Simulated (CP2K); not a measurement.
# PDG run of CHO2 (SMILES [O]C=O)

We compute the energy of CHO2. 

The calculation is run with CP2K 2026.2.

### Step 1. The structure to begin with

CHO2 has 4 atoms, charge 0, and is taken as a doublet. As SMILES, `[O]C=O`. The coordinates come from a PBE0-D4/def2-TZVP relaxation.

Bond lengths: O1–C2 1.215 Å, C2–O3 1.215 Å, C2–H4 1.171 Å. Angles: O1–C2–O3 145.7°, O1–C2–H4 107.1°, O3–C2–H4 107.1°.

### Step 2. The energy at PDG

The input, mol.inp:

```
&GLOBAL
    PROJECT mol
    RUN_TYPE ENERGY
    PRINT_LEVEL MEDIUM
&END GLOBAL
&FORCE_EVAL
    METHOD QS
    &DFT
        CHARGE 0
        MULTIPLICITY 2
        UKS T
        &QS
            METHOD PDG
            EPS_DEFAULT 1.0E-10
            &SE
                &COULOMB
                    CUTOFF [angstrom] 50
                    RC_RANGE [angstrom] 0
                &END COULOMB
                &EXCHANGE
                    CUTOFF [angstrom] 50
                    RC_RANGE [angstrom] 0
                &END EXCHANGE
            &END SE
        &END QS
        &POISSON
            PERIODIC NONE
            POISSON_SOLVER ANALYTIC
        &END POISSON
        ! SCF settings
        &SCF
            SCF_GUESS ATOMIC
            EPS_SCF 1.0E-07
            MAX_SCF 150
            ADDED_MOS 2
            &DIAGONALIZATION
                ALGORITHM STANDARD
            &END DIAGONALIZATION
            &MIXING
                METHOD DIRECT_P_MIXING
                ALPHA 0.4
            &END MIXING
        &END SCF
        &PRINT
            &MOMENTS
                PERIODIC F
                REFERENCE COM
                MAX_MOMENT 1
            &END MOMENTS
            &MO ON
                ENERGIES T
                OCCUPATION_NUMBERS T
                NDIGITS 6
                &EACH
                    QS_SCF 0
                &END EACH
                ADD_LAST NUMERIC
            &END MO
            &HIRSHFELD OFF
            &END HIRSHFELD
        &END PRINT
    &END DFT
    ! atoms, cell and kinds
    &SUBSYS
        &CELL
            ABC [angstrom] 14.2 13.5 13.2
            PERIODIC NONE
        &END CELL
        &COORD
            O     -1.139100     0.040200     0.481900
            C     -0.004500    -0.097700     0.071000
            O      1.014500    -0.755200     0.138000
            H      0.184800     0.752600    -0.711300
        &END COORD
        &TOPOLOGY
            &CENTER_COORDINATES
            &END CENTER_COORDINATES
        &END TOPOLOGY
    &END SUBSYS
&END FORCE_EVAL
```

Run with:

```console
$ OMP_NUM_THREADS=1 cp2k.psmp -i mol.inp > mol.out 2>&1
```

Log:

```text
CP2K| version string:                                       CP2K version 2026.2
 CP2K| Input file name                                                   mol.inp

 GLOBAL| Basis set file name                                           BASIS_SET
 GLOBAL| Potential file name                                           POTENTIAL
 GLOBAL| Coordinate file name                                      __STD_INPUT__
 GLOBAL| Method name                                                        CP2K
 GLOBAL| Project name                                                        mol
 GLOBAL| Run type                                                         ENERGY
 GLOBAL| FFT library                                                       FFTW3
 GLOBAL| Diagonalization library                                       ScaLAPACK
 GLOBAL| Global print level                                               MEDIUM
 GLOBAL| Total number of message passing processes                             1
 GLOBAL| Number of threads for this process                                    1
 GLOBAL| CPU model name                                 Intel(R) Xeon(R) 6975P-C

[... 145 lines left out ...]
  Step     Update method      Time    Convergence         Total energy    Change
[... 23 lines left out ...]
  *** SCF run converged in   130 steps ***
[... 6 lines left out ...]
  Total energy [eV]:                                         -727.07262451455779
[... 2 lines left out ...]
  Heat of formation [kcal/mol]:                               -30.23219585601251
[... 34 lines left out ...]
 SE_DIPOLE| Dipole type                                             non-periodic
 SE_DIPOLE| Moment [a.u.]          -0.13518753      -0.60562558       0.55728789
 SE_DIPOLE| Moment [Debye]         -0.34361239      -1.53934654       1.41648439
 SE_DIPOLE| Derivative [a.u.]       0.00000000       0.00000000       0.00000000
[... 34 lines left out ...]
 -------------------------------------------------------------------------------
```

Run time: 1.1 s. Hardware: 1 thread of Intel Xeon 6975P-C (Granite Rapids), shared host; peak memory 0.18 GiB.

### Step 3. Summary of results

Level: PDG.

| quantity | value |
| --- | --- |
| total energy | -26.71943 Eh |
| dipole moment (of the density that the program reports) | 2.12 D |
| HOMO energy (Hartree–Fock orbitals) (highest over α and β) | -11.65 eV |
| LUMO energy (Hartree–Fock orbitals) (lowest over α and β) | -2.55 eV |
| heat of formation | -30.2 kcal/mol |
